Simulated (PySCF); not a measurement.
**One shape, several levels: C5H10S (thiane)**

Wanted: a comparison of 4 runs (B3LYP/6-31G*, B3LYP/def2-SVP, SVWN5/cc-pVDZ, SVWN5/6-311G**) of C5H10S (thiane). The job is set up through a Python script.

Program for the calculation: PySCF 2.14.0.

## 1. The system as given

C5H10S: 16 atoms, total charge 0, spin state singlet. SMILES: `C1CCSCC1`. Geometry: relaxed at PBE0-D4/def2-TZVP. This is one conformer, not always the lowest.

Bond lengths: C1–C2 1.523 Å, C2–C3 1.518 Å, C3–S4 1.805 Å, S4–C5 1.805 Å, C1–C6 1.523 Å, C5–C6 1.518 Å, C1–H7 1.094 Å, C1–H8 1.098 Å, C2–H9 1.095 Å, C2–H10 1.096 Å, C3–H11 1.092 Å, C3–H12 1.095 Å, C5–H13 1.095 Å, C5–H14 1.092 Å, C6–H15 1.096 Å, C6–H16 1.095 Å. Some angles: C1–C2–C3 112.6°, C2–C1–C6 113.2°, C2–C3–S4 112.7°, C3–S4–C5 98.0°, S4–C5–C6 112.7°, C1–C6–C5 112.6°, C1–C2–H9 109.7°, C1–C2–H10 109.5°, C3–C2–H9 109.0°, C3–C2–H10 108.9°.

## 2. Energy and forces at B3LYP/6-31G(d) (Cartesian functions) (run 1)

job.py reads:

```python
import pyscf.grad
from pyscf import gto, dft

molecule = gto.M(
    atom=[
    ('C', (-0.398760, -0.017830, 1.126410)),
    ('C', (1.071790, -0.296150, 0.844950)),
    ('C', (1.296880, -0.907950, -0.526420)),
    ('S', (0.739300, 0.163020, -1.867850)),
    ('C', (-0.957030, 0.410440, -1.303460)),
    ('C', (-1.031310, 0.934030, 0.119910)),
    ('H', (-0.506890, 0.391650, 2.134830)),
    ('H', (-0.950800, -0.966620, 1.117870)),
    ('H', (1.643940, 0.634730, 0.917590)),
    ('H', (1.467470, -0.976990, 1.606950)),
    ('H', (2.358650, -1.083230, -0.711850)),
    ('H', (0.786590, -1.874030, -0.605850)),
    ('H', (-1.504860, -0.533680, -1.395820)),
    ('H', (-1.401590, 1.116260, -2.008200)),
    ('H', (-2.082070, 1.099260, 0.383240)),
    ('H', (-0.531290, 1.907100, 0.167690)),
],
    verbose=4,
    max_memory=1860,
    cart=True,
    basis='6-31g*',
)

ks = dft.RKS(molecule, xc='b3lyp')
ks.grids.level = 5
ks.conv_tol = 1e-10
ks.kernel()
if not ks.converged:
    ks = ks.newton().run(ks.mo_coeff, ks.mo_occ)

energy = ks.e_tot
print('E(%s) = %.9f' % ('B3LYP', energy))
grad = ks.Gradients().kernel()
ks.analyze()
```

The run is started by

```
OMP_NUM_THREADS=1 python job.py
```

Log:

```text
PySCF version 2.14.0

[... 111 lines left out ...]
MO #4   energy= -10.1843564663737  occ= 2
[... 10 lines left out ...]
MO #15  energy= -0.615478947399188 occ= 2
[... 10 lines left out ...]
MO #26  energy= -0.309846269916203 occ= 2
[... 10 lines left out ...]
MO #37  energy= 0.166550865997301  occ= 0
[... 10 lines left out ...]
MO #48  energy= 0.428613190768212  occ= 0
[... 10 lines left out ...]
MO #59  energy= 0.725778955815124  occ= 0
[... 10 lines left out ...]
MO #70  energy= 0.945856973557021  occ= 0
[... 10 lines left out ...]
MO #81  energy= 1.43214070979602   occ= 0
[... 10 lines left out ...]
MO #92  energy= 1.98422083857891   occ= 0
[... 10 lines left out ...]
MO #103 energy= 2.41064520232093   occ= 0
[... 10 lines left out ...]
MO #114 energy= 4.52344927301223   occ= 0
[... 94 lines left out ...]
pop of  5  C 3dyz         0.00089
pop of  5  C 3dzz         0.00091
pop of  6  H 1s           0.89890
pop of  6  H 2s           0.00692
pop of  7  H 1s           0.91030
pop of  7  H 2s           0.00689
pop of  8  H 1s           0.89760
pop of  8  H 2s           0.00761
pop of  9  H 1s           0.89943
pop of  9  H 2s           0.00709
pop of  10  H 1s          0.87837
pop of  10  H 2s          0.00788
pop of  11  H 1s          0.89597
pop of  11  H 2s          0.00804
pop of  12  H 1s          0.89597
pop of  12  H 2s          0.00804
pop of  13  H 1s          0.87837
pop of  13  H 2s          0.00782
pop of  14  H 1s          0.89942
pop of  14  H 2s          0.00713
pop of  15  H 1s          0.89760
pop of  15  H 2s          0.00761
 ** Mulliken atomic charges  **
charge of    0C =     -0.17115
charge of    1C =     -0.17183
charge of    2C =     -0.24102
charge of    3S =      0.02377
charge of    4C =     -0.24100
charge of    5C =     -0.17181
charge of    6H =      0.09418
charge of    7H =      0.08281
charge of    8H =      0.09479
charge of    9H =      0.09349
charge of   10H =      0.11376
charge of   11H =      0.09599
charge of   12H =      0.09598
charge of   13H =      0.11382
charge of   14H =      0.09345
charge of   15H =      0.09479
Dipole moment(X, Y, Z, Debye): -0.83738, -0.49008,  1.59743
```

It took 2.4 min on 1 thread of Intel Xeon at 2.50GHz (Skylake/Cascade Lake), shared host; peak memory 1.2 GiB.

## 3. Energy and forces at B3LYP/def2-SVP (run 2)

job.py reads:

```python
# thiane
import pyscf.grad
from pyscf import gto, dft

mol = gto.M(
    atom='''
C     -0.753547    -0.033694     2.128606
C      2.025390    -0.559642     1.596724
C      2.450748    -1.715777    -0.994790
S      1.397075     0.308063    -3.529725
C     -1.808525     0.775619    -2.463182
C     -1.948893     1.765061     0.226597
H     -0.957883     0.740111     4.034244
H     -1.796752    -1.826647     2.112468
H      3.106596     1.199466     1.733994
H      2.773116    -1.846244     3.036695
H      4.457203    -2.047008    -1.345202
H      1.486440    -3.541403    -1.144891
H     -2.843773    -1.008509    -2.637718
H     -2.648621     2.109426    -3.794948
H     -3.934542     2.077300     0.724219
H     -1.003993     3.603897     0.316888
''',
    max_memory=1860,
    verbose=4,
    basis='def2-svp',
    unit='bohr',
)

calc0 = dft.RKS(mol)
calc0.xc = 'b3lyp'
calc0.conv_tol = 1e-10
calc0.grids.level = 5
calc0.kernel()
if not calc0.converged:
    calc0 = calc0.newton().run(calc0.mo_coeff, calc0.mo_occ)

etot = calc0.e_tot
print('E = %.10f Eh' % etot)
grad = calc0.Gradients().kernel()
calc0.analyze()
```

The run is started by

```
OMP_NUM_THREADS=1 python job.py
```

Log:

```text
PySCF version 2.14.0

[... 99 lines left out ...]
Total Energy =                        -594.500406842938787
[... 14 lines left out ...]
MO #8   energy= -5.88459407674726  occ= 2
[... 12 lines left out ...]
MO #21  energy= -0.399428692129677 occ= 2
[... 12 lines left out ...]
MO #34  energy= 0.108614062470242  occ= 0
[... 12 lines left out ...]
MO #47  energy= 0.419682960750451  occ= 0
[... 12 lines left out ...]
MO #60  energy= 0.64311466453481   occ= 0
[... 12 lines left out ...]
MO #73  energy= 0.78610640756055   occ= 0
[... 12 lines left out ...]
MO #86  energy= 1.2975190704854    occ= 0
[... 12 lines left out ...]
MO #99  energy= 1.81098883401974   occ= 0
[... 12 lines left out ...]
MO #112 energy= 2.03220153899954   occ= 0
[... 12 lines left out ...]
MO #125 energy= 2.56908943512056   occ= 0
[... 12 lines left out ...]
MO #138 energy= 3.11808296482085   occ= 0
[... 118 lines left out ...]
pop of  11 H 2py          0.00087
pop of  11 H 2pz          0.00016
pop of  12 H 1s           0.90099
pop of  12 H 2s           0.00728
pop of  12 H 2px          0.00035
pop of  12 H 2py          0.00084
pop of  12 H 2pz          0.00008
pop of  13 H 1s           0.88295
pop of  13 H 2s           0.00768
pop of  13 H 2px          0.00025
pop of  13 H 2py          0.00043
pop of  13 H 2pz          0.00046
pop of  14 H 1s           0.90516
pop of  14 H 2s           0.00685
pop of  14 H 2px          0.00093
pop of  14 H 2py          0.00009
pop of  14 H 2pz          0.00012
pop of  15 H 1s           0.90427
pop of  15 H 2s           0.00796
pop of  15 H 2px          0.00027
pop of  15 H 2py          0.00086
pop of  15 H 2pz          0.00003
 ** Mulliken atomic charges  **
charge of    0C =     -0.15843
charge of    1C =     -0.15947
charge of    2C =     -0.21660
charge of    3S =      0.00187
charge of    4C =     -0.21660
charge of    5C =     -0.15948
charge of    6H =      0.08811
charge of    7H =      0.07629
charge of    8H =      0.08661
charge of    9H =      0.08686
charge of   10H =      0.10824
charge of   11H =      0.09045
charge of   12H =      0.09045
charge of   13H =      0.10823
charge of   14H =      0.08686
charge of   15H =      0.08661
Dipole moment(X, Y, Z, Debye): -0.71985, -0.43252,  1.35417
```

It took 2.9 min on 1 thread of Intel Xeon at 2.50GHz (Skylake/Cascade Lake), shared host; peak memory 1.6 GiB.

## 4. Energy and gradient at SVWN5/cc-pVDZ (run 3)

geometry.xyz reads:

```xyz
16

C     -0.398760    -0.017830     1.126410
C      1.071790    -0.296150     0.844950
C      1.296880    -0.907950    -0.526420
S      0.739300     0.163020    -1.867850
C     -0.957030     0.410440    -1.303460
C     -1.031310     0.934030     0.119910
H     -0.506890     0.391650     2.134830
H     -0.950800    -0.966620     1.117870
H      1.643940     0.634730     0.917590
H      1.467470    -0.976990     1.606950
H      2.358650    -1.083230    -0.711850
H      0.786590    -1.874030    -0.605850
H     -1.504860    -0.533680    -1.395820
H     -1.401590     1.116260    -2.008200
H     -2.082070     1.099260     0.383240
H     -0.531290     1.907100     0.167690
```

calc.py reads:

```python
from pyscf import gto, dft

system = gto.Mole()
system.atom = 'geometry.xyz'
system.max_memory = 1860
system.basis = 'cc-pvdz'
system.verbose = 4
system.build()

myscf = dft.RKS(system, xc='svwn')
myscf.grids.level = 5
myscf.conv_tol = 1e-10
myscf.kernel()
if not myscf.converged:
    myscf = myscf.newton().run(myscf.mo_coeff, myscf.mo_occ)

e_final = myscf.e_tot
print('E = %.10f Eh' % e_final)
grad = myscf.nuc_grad_method().kernel()
myscf.analyze()
```

The run is started by

```
OMP_NUM_THREADS=1 python calc.py
```

Log:

```text
PySCF version 2.14.0

[... 103 lines left out ...]
Total Energy =                        -591.530028378603902
[... 14 lines left out ...]
MO #8   energy= -5.67573003586659  occ= 2
[... 12 lines left out ...]
MO #21  energy= -0.3557163110051   occ= 2
[... 12 lines left out ...]
MO #34  energy= 0.077042645243826  occ= 0
[... 12 lines left out ...]
MO #47  energy= 0.371997401158553  occ= 0
[... 12 lines left out ...]
MO #60  energy= 0.575290971975972  occ= 0
[... 12 lines left out ...]
MO #73  energy= 0.717307775410218  occ= 0
[... 12 lines left out ...]
MO #86  energy= 1.19151453407437   occ= 0
[... 12 lines left out ...]
MO #99  energy= 1.56597149529905   occ= 0
[... 12 lines left out ...]
MO #112 energy= 1.77477227764023   occ= 0
[... 12 lines left out ...]
MO #125 energy= 2.16831964418353   occ= 0
[... 12 lines left out ...]
MO #138 energy= 2.67016317825789   occ= 0
[... 118 lines left out ...]
pop of  11 H 2py          0.00074
pop of  11 H 2pz          0.00021
pop of  12 H 1s           0.88468
pop of  12 H 2s           0.00684
pop of  12 H 2px          0.00036
pop of  12 H 2py          0.00073
pop of  12 H 2pz          0.00011
pop of  13 H 1s           0.86395
pop of  13 H 2s           0.00685
pop of  13 H 2px          0.00022
pop of  13 H 2py          0.00039
pop of  13 H 2pz          0.00041
pop of  14 H 1s           0.88498
pop of  14 H 2s           0.00611
pop of  14 H 2px          0.00079
pop of  14 H 2py          0.00011
pop of  14 H 2pz          0.00014
pop of  15 H 1s           0.88589
pop of  15 H 2s           0.00716
pop of  15 H 2px          0.00028
pop of  15 H 2py          0.00074
pop of  15 H 2pz          0.00005
 ** Mulliken atomic charges  **
charge of    0C =     -0.19856
charge of    1C =     -0.20034
charge of    2C =     -0.25737
charge of    3S =      0.01127
charge of    4C =     -0.25737
charge of    5C =     -0.20034
charge of    6H =      0.10905
charge of    7H =      0.09525
charge of    8H =      0.10588
charge of    9H =      0.10787
charge of   10H =      0.12818
charge of   11H =      0.10727
charge of   12H =      0.10727
charge of   13H =      0.12818
charge of   14H =      0.10787
charge of   15H =      0.10588
Dipole moment(X, Y, Z, Debye): -0.74862, -0.43748,  1.42924
```

It took 2.5 min on 1 thread of Intel Xeon at 2.50GHz (Skylake/Cascade Lake), shared host; peak memory 0.94 GiB.

## 5. Energy and gradient at SVWN5/6-311G(d,p) (run 4)

mol.xyz reads:

```xyz
16
C5H10S
C     -0.398760    -0.017830     1.126410
C      1.071790    -0.296150     0.844950
C      1.296880    -0.907950    -0.526420
S      0.739300     0.163020    -1.867850
C     -0.957030     0.410440    -1.303460
C     -1.031310     0.934030     0.119910
H     -0.506890     0.391650     2.134830
H     -0.950800    -0.966620     1.117870
H      1.643940     0.634730     0.917590
H      1.467470    -0.976990     1.606950
H      2.358650    -1.083230    -0.711850
H      0.786590    -1.874030    -0.605850
H     -1.504860    -0.533680    -1.395820
H     -1.401590     1.116260    -2.008200
H     -2.082070     1.099260     0.383240
H     -0.531290     1.907100     0.167690
```

job.py reads:

```python
# thiane
import pyscf.grad
from pyscf import gto, dft

molecule = gto.M(
    atom='mol.xyz',
    charge=0,
    basis='6-311g**',
    verbose=4,
    max_memory=1860,
)

mf = dft.RKS(molecule, xc='svwn')
mf.grids.level = 5
mf.conv_tol = 1e-10
mf.kernel()
if not mf.converged:
    mf = mf.newton().run(mf.mo_coeff, mf.mo_occ)

energy = mf.e_tot
print('E(%s) = %.9f' % ('SVWN5', energy))
grad = mf.Gradients().kernel()
mf.analyze()
```

The run is started by

```
OMP_NUM_THREADS=1 python job.py
```

Log:

```text
PySCF version 2.14.0

[... 108 lines left out ...]
DFT Exchange-Correlation Energy =      -53.279135948938460
[... 17 lines left out ...]
MO #16  energy= -0.500586038619138 occ= 2
[... 15 lines left out ...]
MO #32  energy= 0.0410926396071409 occ= 0
[... 15 lines left out ...]
MO #48  energy= 0.271757845709956  occ= 0
[... 15 lines left out ...]
MO #64  energy= 0.538819417222292  occ= 0
[... 15 lines left out ...]
MO #80  energy= 0.894980282596015  occ= 0
[... 15 lines left out ...]
MO #96  energy= 1.45238304275062   occ= 0
[... 15 lines left out ...]
MO #112 energy= 1.69606347161833   occ= 0
[... 15 lines left out ...]
MO #128 energy= 2.17775723365938   occ= 0
[... 15 lines left out ...]
MO #144 energy= 2.61994830962758   occ= 0
[... 15 lines left out ...]
MO #160 energy= 3.70589880036812   occ= 0
[... 15 lines left out ...]
MO #176 energy= 188.690589104651   occ= 0
[... 156 lines left out ...]
pop of  12 H 3s           0.00258
pop of  12 H 2px          0.00038
pop of  12 H 2py          0.00052
pop of  12 H 2pz          0.00016
pop of  13 H 1s           0.85070
pop of  13 H 2s           0.00526
pop of  13 H 3s           0.00232
pop of  13 H 2px          0.00020
pop of  13 H 2py          0.00025
pop of  13 H 2pz          0.00029
pop of  14 H 1s           0.87131
pop of  14 H 2s           0.00434
pop of  14 H 3s           0.00212
pop of  14 H 2px          0.00050
pop of  14 H 2py          0.00013
pop of  14 H 2pz          0.00016
pop of  15 H 1s           0.87269
pop of  15 H 2s           0.00445
pop of  15 H 3s           0.00229
pop of  15 H 2px          0.00021
pop of  15 H 2py          0.00049
pop of  15 H 2pz          0.00008
 ** Mulliken atomic charges  **
charge of    0C =     -0.22456
charge of    1C =     -0.22581
charge of    2C =     -0.29153
charge of    3S =      0.02728
charge of    4C =     -0.29154
charge of    5C =     -0.22581
charge of    6H =      0.12148
charge of    7H =      0.10839
charge of    8H =      0.11978
charge of    9H =      0.12143
charge of   10H =      0.14097
charge of   11H =      0.11886
charge of   12H =      0.11886
charge of   13H =      0.14097
charge of   14H =      0.12143
charge of   15H =      0.11978
Dipole moment(X, Y, Z, Debye): -0.85799, -0.48980,  1.65771
```

Wall time 3.5 min (1 thread of Intel Xeon at 2.50GHz (Skylake/Cascade Lake), shared host); peak memory 1.6 GiB.

## 6. All runs side by side

```csv
run,level,Cartesian functions,energy (Eh),dipole moment (D),HOMO energy (eV),LUMO energy (eV),wall time
1,B3LYP/6-31G* (Cartesian functions),yes,-594.751659,1.87,-5.79,1.40,2.4 min
2,B3LYP/def2-SVP,no,-594.500407,1.59,-5.80,1.40,2.9 min
3,SVWN5/cc-pVDZ,no,-591.530028,1.67,-4.89,0.49,2.5 min
4,SVWN5/6-311G**,no,-591.600698,1.93,-5.12,0.02,3.5 min
```

## 7. Results

```
                       quantity          value
            run 4: total energy  -591.60070 Eh
           run 4: dipole moment         1.93 D
             run 4: HOMO energy       -5.12 eV
             run 4: LUMO energy        0.02 eV
           run 4: HOMO–LUMO gap        5.14 eV
run 4: largest force on an atom     0.563 eV/Å
```

**Reading.** The dipole moment (its size) runs from 1.59 D (B3LYP/def2-SVP) to 1.93 D (SVWN5/6-311G**). The two ends differ in method and basis. The HOMO–LUMO gap runs from 5.14 eV (SVWN5/6-311G**) to 7.20 eV (B3LYP/def2-SVP). Totals of different functionals can't be ranked against each other. All runs together took 11 min, the longest 3.5 min.
